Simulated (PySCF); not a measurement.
# TDDFT excited states: C5H8O

C5H8O.
SMILES: `C=C=CCOC`

Computed, not measured: TDDFT PBE0/def2-SVPD, vertical, gas phase, core orbitals frozen in the response in PySCF 2.14.0, density-fitted response routines. Isolated species at its GFN2-xTB geometry (one conformer only). Torsions of this conformer, `[CH2:1]=[C:2]=[CH:3][CH2:4][O:5][CH3:6]`: C2–C3–C4–O5 121°, C3–C4–O5–C6 -70°.

Task: List the vertical singlet excitations with oscillator strengths and describe the spectrum.

Result: 

| state | E (eV) | E (hartree) | f | main configurations (H = HOMO, L = LUMO) |
| --- | --- | --- | --- | --- |
| S1 | 5.92 | 0.2177 | 0.0001 | H-1→L (41%), H→L+1 (32%), H-2→L+1 (9%) |
| S2 | 6.12 | 0.2247 | 0.0005 | H→L (39%), H-1→L+1 (26%), H-1→L (15%) |
| S3 | 6.63 | 0.2436 | 0.016 | H→L (51%), H-1→L+1 (16%), H→L+1 (16%) |
| S4 | 6.74 | 0.2479 | 0.022 | H-2→L+1 (49%), H→L+1 (29%), H-2→L (21%) |
| S5 | 7.09 | 0.2606 | 0.037 | H→L+2 (93%) |
| S6 | 7.27 | 0.2671 | 0.0085 | H-1→L+2 (87%) |
| S7 | 7.40 | 0.2718 | 0.083 | H-1→L+1 (28%), H-2→L (27%), H-1→L (17%) |
| S8 | 7.58 | 0.2787 | 0.068 | H-2→L+2 (46%), H→L+3 (40%) |

Triplets, Tamm–Dancoff:

```tsv
state	E (eV)	λ (nm)	main configurations (H = HOMO, L = LUMO)
T1	4.62	268.5	H-1→L+1 (41%), H→L (18%), H-2→L (17%)
T2	4.85	255.7	H-1→L (29%), H→L+1 (18%), H-2→L+1 (15%)
T3	5.56	223.0	H-1→L+1 (38%), H-1→L (23%), H→L (20%)
```

The lowest singlet lies at 5.92 eV (209 nm, ultraviolet) and is dark (f under 0.0005); its leading configuration is HOMO-1→LUMO (41%). The most intense listed level is S7 at 7.40 eV (168 nm, f = 0.083), 1.47 eV above S1. Löwdin shares by element: HOMO oxygen 42%, carbon 31% or more (atoms not listed hold the other 27%); LUMO carbon 74% or more (atoms not listed hold the other 26%). Of the 8 states listed, 5 reach f = 0.01 and 1 stays under 0.0005. The listed states span 1.66 eV, and the widest gap between neighbours is 0.51 eV (S2 to S3). The oscillator strengths of these states sum to 0.236; summed over the whole spectrum of an exact calculation they would give the number of electrons, 46 (Thomas–Reiche–Kuhn). Singlets were solved by full linear response, triplets in the Tamm–Dancoff approximation.

On an Arm Neoverse V2 with one thread (shared host), this took 20 s.
